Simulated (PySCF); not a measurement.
**One shape, several levels: CH3O− (SMILES C[O-])**

We compute a comparison of 6 runs (SVWN5/STO-3G, r2SCAN/STO-3G, wB97X-V/STO-3G, MP2/STO-3G, CCSDTQ/STO-3G, FCI/STO-3G) of CH3O−. Input form: a Python script.

The calculation is run with PySCF 2.14.0.

2 further runs of the same task are left out: 2 set aside as unsound or not needed.

## Step 1: The structure to begin with

The species is CH3O− (5 atoms), meant as a singlet with charge -1. As SMILES, `C[O-]`. The C1–H4 distance was set to 1.365 Å, away from the relaxed value.

Bond lengths: C1–O2 1.328 Å, C1–H3 1.137 Å, C1–H5 1.137 Å. Angles: O2–C1–H3 115.8°, O2–C1–H5 115.8°, H3–C1–H5 102.5°. A long bond or contact: C1–H4 1.365 Å.

## Step 2: A single-point energy at SVWN5/STO-3G (run 1)

File start.xyz:

```xyz
5
CH3O
C      0.038181    -0.202009     0.128486
O      1.053581    -1.021209    -0.120614
H     -0.999319    -0.658809     0.036286
H     -0.049300     0.896000    -0.677200
H      0.015181     0.253991     1.170086
```

File input.py:

```python
from pyscf import gto, dft

molecule = gto.M(
    atom='start.xyz',
    charge=-1,
    verbose=3,
    basis='sto-3g',
    max_memory=1860,
)

mf = dft.RKS(molecule)
mf.xc = 'svwn'
mf.grids.level = 5
mf.conv_tol = 1e-10
mf.kernel()
if not mf.converged:
    mf = mf.newton().run(mf.mo_coeff, mf.mo_occ)

etot = mf.e_tot
print('Final energy', etot)
```

Started as:

```sh
$ OMP_NUM_THREADS=1 python input.py
```

Log:

```text
converged SCF energy = -112.404862661856
Final energy -112.40486266185586
```

It took 2.2 s on 1 thread of Intel Xeon Platinum 8259CL at 2.50GHz (Skylake/Cascade Lake), shared host; peak memory 0.13 GiB.

## Step 3: A single-point energy at r2SCAN/STO-3G (run 2)

File input.py:

```python
from pyscf import gto, dft

mol = gto.M(
    atom=[
    ('C', (0.038181, -0.202009, 0.128486)),
    ('O', (1.053581, -1.021209, -0.120614)),
    ('H', (-0.999319, -0.658809, 0.036286)),
    ('H', (-0.049300, 0.896000, -0.677200)),
    ('H', (0.015181, 0.253991, 1.170086)),
],
    charge=-1,
    verbose=3,
    max_memory=1860,
    basis='sto-3g',
    spin=0,
)

mf = dft.RKS(mol)
mf.xc = 'r2scan'
mf.grids.level = 5
mf.conv_tol = 1e-10
mf.kernel()
if not mf.converged:
    mf = mf.newton().run(mf.mo_coeff, mf.mo_occ)

etot = mf.e_tot
print(f'total energy: {etot:.8f} hartree')
```

Started as:

```sh
$ OMP_NUM_THREADS=1 python input.py
```

Log:

```text
converged SCF energy = -113.307578214261
total energy: -113.30757821 hartree
```

It took 4.2 s on 1 thread of Intel Xeon Platinum 8259CL at 2.50GHz (Skylake/Cascade Lake), shared host; peak memory 0.17 GiB.

Runs 3 to 4 aren't shown in full; the table further down has their settings and results.

## Step 4: The energy at CCSDTQ/STO-3G (run 5)

File calc.py:

```python
from pyscf import gto, scf, cc

mol = gto.M(
    atom='''
C      0.038181    -0.202009     0.128486
O      1.053581    -1.021209    -0.120614
H     -0.999319    -0.658809     0.036286
H     -0.049300     0.896000    -0.677200
H      0.015181     0.253991     1.170086
''',
    basis='sto-3g',
    verbose=4,
    max_memory=1860,
    charge=-1,
    spin=0,
)

myscf = scf.RHF(mol)
myscf.conv_tol = 1e-10
myscf.kernel()
if not myscf.converged:
    myscf = myscf.newton().run(myscf.mo_coeff, myscf.mo_occ)

mycc = cc.CCSDTQ(myscf, frozen=2)
mycc.kernel()
energy = mycc.e_tot
print(f'total energy: {energy:.8f} hartree')
```

Started as:

```sh
$ OMP_NUM_THREADS=1 python calc.py
```

Log:

```text
PySCF version 2.14.0

[INPUT] num. atoms = 5
[INPUT] num. electrons = 18
[INPUT] charge = -1
[INPUT] spin (= nelec alpha-beta = 2S) = 0
[INPUT] symmetry False subgroup None
[INPUT] Mole.unit = angstrom
[INPUT] Symbol           X                Y                Z      unit          X                Y                Z       unit  Magmom
[INPUT]  1 C      0.038181000000  -0.202009000000   0.128486000000 AA    0.072151633162  -0.381741684697   0.242803350841 Bohr   0.0
[INPUT]  2 O      1.053581000000  -1.021209000000  -0.120614000000 AA    1.990979540045  -1.929805325941  -0.227927426788 Bohr   0.0
[INPUT]  3 H     -0.999319000000  -0.658809000000   0.036286000000 AA   -1.888439221074  -1.244968578399   0.068570602156 Bohr   0.0
[INPUT]  4 H     -0.049300000000   0.896000000000  -0.677200000000 AA   -0.093163497941   1.693194607610  -1.279722531555 Bohr   0.0
[INPUT]  5 H      0.015181000000   0.253991000000   1.170086000000 AA    0.028687932297   0.479973428104   2.211142082188 Bohr   0.0

[... 46 lines left out ...]
converged SCF energy = -112.683556189815
[... 22 lines left out ...]
Init t2, MP2 energy = -112.777841907053  E_corr(MP2) -0.094285717238
[... 18 lines left out ...]
RCCSDTQ converged
[... 3 lines left out ...]
total energy: -112.81030681 hartree
```

Run time: 11 s. Hardware: 1 thread of Intel Xeon Platinum 8259CL at 2.50GHz (Skylake/Cascade Lake), shared host; peak memory 0.11 GiB.

## Step 5: A single-point energy at FCI/STO-3G (run 6)

start.xyz is that of step 2.

File calc.py:

```python
from pyscf import gto, mcscf
from pyscf import fci

molecule = gto.M(
    atom='start.xyz',
    basis='sto-3g',
    max_memory=1860,
    verbose=3,
    charge=-1,
)

hf = molecule.RHF()
hf.conv_tol = 1e-10
hf.kernel()
if not hf.converged:
    hf = hf.newton().run(hf.mo_coeff, hf.mo_occ)

cas = mcscf.CASCI(hf, hf.mo_coeff.shape[-1] - 2, (molecule.nelec[0] - 2, molecule.nelec[1] - 2))  # full CI above the frozen core
cas.fcisolver = fci.direct_spin0.FCI(molecule)  # even spin states alone
cas.kernel()
print('<S^2> = %.4f' % cas.fcisolver.spin_square(cas.ci, cas.ncas, cas.nelecas)[0])
energy = cas.e_tot
print('E(%s) = %.9f' % ('FCI', energy))
```

Started as:

```sh
$ OMP_NUM_THREADS=1 python calc.py
```

Log:

```text
converged SCF energy = -112.683556189815
CASCI E = -112.810218184454  E(CI) = -42.4772709122244  S^2 = 0.0000000
<S^2> = 0.0000
E(FCI) = -112.810218184
```

Wall time 1.9 s (1 thread of Intel Xeon Platinum 8259CL at 2.50GHz (Skylake/Cascade Lake), shared host); peak memory 0.14 GiB.

## Step 6: All runs side by side

```tsv
run	level	nlc grid	integration grid	energy (Eh)	HOMO energy (eV)	LUMO energy (eV)	HOMO–LUMO gap (eV)	wall time
1	SVWN5/STO-3G	–	5	-112.404863	9.95	16.08	6.12	2.2 s
2	r2SCAN/STO-3G	–	5	-113.307578	9.33	16.04	6.71	4.2 s
3	wB97X-V/STO-3G	1	5	-113.317813	5.63	19.60	13.97	23 s
4	MP2/STO-3G	–	–	-112.777842	3.88	22.03	18.15	0.89 s
5	CCSDTQ/STO-3G	–	–	-112.810307	3.88	22.03	18.15	11 s
6	FCI/STO-3G	–	–	-112.810218	3.88	22.03	18.15	1.9 s
```

## Step 7: Summary of results

| quantity | value |
| --- | --- |
| run 6: total energy | -112.81022 Eh |
| run 6: HOMO energy (Hartree–Fock orbitals) | 3.88 eV |
| run 6: LUMO energy (Hartree–Fock orbitals) | 22.03 eV |
| run 6: HOMO–LUMO gap (to an unbound level, set by the basis) | 18.15 eV |
| run 6: correlation energy (2 core orbitals frozen) | -126.7 mEh |

**Reading.** Against full CI in this basis: MP2 +32.4 mEh; CCSDTQ -0.1 mEh. Over runs 1, 2, 3 the HOMO–LUMO gap runs from 6.12 eV (SVWN5/STO-3G) to 13.97 eV (wB97X-V/STO-3G). The empty levels of an anion lie above zero and hang on the basis. Totals of different functionals can't be ranked against each other. In runs 1, 2, 3, 4, 5, 6 the HOMO lies above zero, so the outermost electron may be held by the basis alone. In runs 1, 2, 3, 4, 5, 6 the basis is minimal, so the values are rough. All runs together took 43 s, the longest 23 s.
